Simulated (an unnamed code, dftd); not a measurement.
System: C2H4Cl, charge 0, doublet. C2H4Cl (SMILES [CH2]CCl, doublet).
B3LYP-D3(BJ)/def2-TZVP minimum from the unnamed code:
```
C
H 1 1.0854
H 1 1.0854 2 110.78
C 1 1.4545 2 113.91 3 -129.98
H 4 1.0807 1 120.31 2 -31.97
H 4 1.0807 5 118.26 1 167.92
Cl 1 1.8760 2 103.74 3 110.75
```
Charge 0, spin multiplicity 2.

Property: enthalpy of formation at 298 K (by atomisation, with harmonic B3LYP-D3(BJ) thermal terms and the atoms' measured values of the G2/97 table; no spin-orbit terms), in kJ/mol. Radicals and triplets start from unrestricted determinants; spin-orbit coupling is neglected. Correlated methods leave the cores frozen. Rows without X2C or -DK are non-relativistic. CBS(X,Y): correlation extrapolated as X^-3, Hartree-Fock from the larger set. A bracket is a step between two methods taken in the basis named. The functionals are non-relativistic, so their misses hold any scalar relativity. Double hybrids freeze cores in their MP2 part. 'core' is core correlation in cc-pwCVTZ (1s frozen past Ne), 'X2C' scalar relativity in cc-pVTZ-DK, both at CCSD(T). For partners of very few electrons the exact lower level stands in for a higher one.

```tsv
level	program	enthalpy of formation at 298 K (kJ/mol)	difference against the last row
HF/cc-pV(T+d)Z	unnamed code	697.8	608.8
B3LYP-D3(BJ)/def2-TZVPD	unnamed code + dftd3	83.5	-5.5
B2GP-PLYP-D3(BJ)/def2-TZVPD	unnamed code + dftd3	122.0	33.0
MP2/aug-cc-pV(T+d)Z	unnamed code	118.0	29.0
MP2/cc-pV(T+d)Z	unnamed code	132.8	43.8
CCSD/cc-pV(D+d)Z	unnamed code	300.8	211.8
CCSD/aug-cc-pV(T+d)Z	unnamed code	176.1	87.1
CCSDT(Q)/cc-pV(D+d)Z	unnamed code	276.7	187.7
CCSD(T)/CBS(cc-pV(T+d)Z,cc-pV(Q+d)Z) + [CCSDT(Q) - CCSD(T)]/cc-pV(D+d)Z + core + X2C	unnamed code	89.0	0.0
```
